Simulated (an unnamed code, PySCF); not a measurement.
Wanted: the gas-phase enthalpy of formation of C[Si](C)(C)C [tetramethylsilane] at 298 K. Reaction (SMILES): C[Si](C)(C)C [tetramethylsilane] + 3 [SiH4] (SiH4) -> 4 C[SiH3]; bond separation energy.

Geometries: B3LYP-D3(BJ)/def2-TZVP minima from the unnamed code. Cores are frozen in the correlated levels unless marked. Open shells are spin-unrestricted. No spin-orbit coupling. No relativistic terms. CBS marks a two-point X^-3 extrapolation of the correlation energy; Hartree-Fock from the larger set. The bracket is a focal-point correction in the basis named. Thermal terms are rigid-rotor harmonic-oscillator values from B3LYP-D3(BJ) frequencies (unnamed code or PySCF) at 298.15 K and 1 atm. 1 Eh = 627.5095 kcal/mol. PBE is always shown; the other two functionals were drawn at random. The atomisation route leaves out scalar relativity and anharmonic zero-point terms, the atoms' spin-orbit terms, and in the frozen-core level the core correlation. Atomic data: G2/97 table in ASE, which holds older values for B and Si.

Tabulated enthalpies of formation of the partners: C[SiH3] -7.0 kcal/mol, G2/97 table; [SiH4] (SiH4) 8.2 kcal/mol, G2/97 table. G2/97 and CRC values are older and not checked against later work.

| level | computed ΔH of the reaction (kcal/mol) | ΔHf by atomisation and measured atoms (kcal/mol) |
|---|---|---|
| PBE/def2-TZVPD (unnamed code) | 1.0 | -54.9 |
| r2SCAN-D4/def2-TZVPD (unnamed code + dftd4) | 2.9 | -52.5 |
| PBE0-D4/def2-TZVPD (unnamed code + dftd4) | 2.7 | -53.2 |
| RI-MP2/CBS(cc-pV(T+d)Z,cc-pV(Q+d)Z)+[CCSD(T)-MP2]/cc-pV(T+d)Z (unnamed code) | 3.1 | -52.6 |

Problem. Derive ΔHf from the reaction at each level, and compare how far the levels part by the two routes.

Solution. 
The partners sum to -52.6 kcal/mol (products minus other reactants), so ΔHf = (-52.6 - ΔH):
- PBE/def2-TZVPD: -53.6
- r2SCAN-D4/def2-TZVPD: -55.5
- PBE0-D4/def2-TZVPD: -55.3
- RI-MP2/CBS(cc-pV(T+d)Z,cc-pV(Q+d)Z)+[CCSD(T)-MP2]/cc-pV(T+d)Z: -55.7
All levels span 2.1 kcal/mol by the reaction and 2.4 by atomisation; without PBE they span 0.4 and 0.7. The target has no sound value in the tables used.
